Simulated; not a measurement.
Species: fluorine atom, F (charge 0, doublet).

Basis-set convergence of Hartree-Fock and CCSD correlation energies (hartree) with the program. Cores are frozen in the correlated levels unless marked. UHF or UKS for open shells. Spin-orbit coupling is left out. Non-relativistic.

| basis | functions | E(HF) | E(corr, CCSD) |
|---|---|---|---|
| def2-SVP | 14 | -99.28405 | -0.14975 |
| def2-TZVPP | 31 | -99.41180 | -0.20982 |
| def2-QZVPP | 57 | -99.41589 | -0.23065 |

Extrapolating the two largest sets (X = 3 and 4) as X^-3: E(corr) = (64·(-0.23065) - 27·(-0.20982))/37 = -0.2459 Eh, an estimate of the basis-set limit. The largest set recovers 93.8 % of it, the smallest 60.9 %.
